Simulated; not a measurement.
The input, for the program:

```yaml
crystal:
  periodic: [false, false, false]
  atoms:
    - {symbol: Si, position_ang: [0.000000, 0.000000, 0.000000]}
    - {symbol: P, position_ang: [0.000000, 0.000000, 2.181400]}
basis:
  gaussian: {orbitals: "6-31++G**", point_charges: [{charge: 1.00, position_ang: [2.570, -0.908, 0.035]}]}
total_charge: -1
magnetization: {spin_polarized: true, initial_magnetization: 6}
correlation: {method: ccsd, electrons: outside_noble_gas}
```

```sh
$ dft run in.yaml --threads 1 --pin off --events-out ev --progress --plain --max-ram 2393MiB
```

Problem. What does the program do with this input?

Solution. Converged. The settings were drawn as a stress test.
```
383 factors; integrals over basis functions are off by at most 1.3e-3 eV
mean field evaluation 1: about -17131.0052 eV, gradient 1.5e1 eV
mean field evaluation 2: about -17131.4770 eV, gradient 1.4e1 eV
mean field evaluation 4: about -17134.2379 eV, gradient 1.8e0 eV
mean field evaluation 8: about -17134.4933 eV, gradient 4.8e-1 eV
mean field evaluation 16: about -17134.5113 eV, gradient 9.5e-5 eV
mean field evaluation 32: about -17130.3806 eV, gradient 8.0e0 eV
mean field evaluation 64: about -17131.0536 eV, gradient 1.8e0 eV
mean field evaluation 96: about -17131.3125 eV, gradient 6.5e-3 eV
mean field evaluation 128: about -17132.1113 eV, gradient 3.1e0 eV
mean field evaluation 160: about -17130.5934 eV, gradient 7.1e0 eV
a density is far from that of the atoms, so the factors are made again for it
410 factors; integrals over basis functions are off by at most 8.4e-4 eV
mean field evaluation 192: about -17134.5114 eV, gradient 7.0e-4 eV
mean field evaluation 224: about -17132.5773 eV, gradient 6.0e-1 eV
mean field evaluation 256: about -17131.4295 eV, gradient 9.6e-3 eV
mean field evaluation 288: about -17131.3332 eV, gradient 3.7e-1 eV
mean field evaluation 320: about -17132.0932 eV, gradient 1.1e1 eV
mean field evaluation 352: about -17131.4295 eV, gradient 2.6e-4 eV
mean field -17134.51138140 eV, -629.6816790774 hartree, gradient 5.7e-6 eV, S^2 12.010664; 6 other end points of the search recorded, 0 dependent functions left out
determinant -17134.51138140 eV, -629.6816790774 hartree, with singles and doubles -17138.33626540 eV, -629.8222409720 hartree
determinant -17132.65803557 eV, -629.6135698746 hartree, with singles and doubles -17136.68961633 eV, -629.7617277348 hartree
determinant -17131.42953811 eV, -629.5684234256 hartree, with singles and doubles -17135.36268561 eV, -629.7129639303 hartree
determinant -17131.35029418 eV, -629.5655112649 hartree, with singles and doubles -17134.76879854 eV, -629.6911389828 hartree
determinant -17131.31262729 eV, -629.5641270323 hartree, with singles and doubles -17135.21570108 eV, -629.7075623483 hartree
10 core orbitals not correlated: weight in the atoms' cores, before any rotation towards them, 1.000 or more for the frozen orbitals, at most 0.000 for the correlated occupied ones
reference -17134.51138140 eV, -629.6816790774 hartree; 8, 2 occupied and 28, 34 virtual orbitals, 410 factors
second order -3.02019089 eV of doubles, -0.00000000 eV of singles
cycle   1  -3.82486528 eV  change    1.9e-5 eV  update   9.9e-4
cycle   2  -3.82485821 eV  change    7.1e-6 eV  update   6.4e-4
cycle   3  -3.82479259 eV  change    6.6e-5 eV  update   2.1e-4
cycle   4  -3.82482308 eV  change   -3.0e-5 eV  update   1.2e-4
cycle   5  -3.82499302 eV  change   -1.7e-4 eV  update   5.0e-5
cycle   6  -3.82504129 eV  change   -4.8e-5 eV  update   1.9e-5
cycle   7  -3.82504226 eV  change   -9.7e-7 eV  update   9.6e-6
Total energy: -17138.33642366 eV, -629.8222467878 hartree
```

Cost: the CCSD/6-31++G** run behind this (2 atoms in its input) took 3.8 s on one thread of Arm Neoverse V1. The host was shared, and the program was a development build.
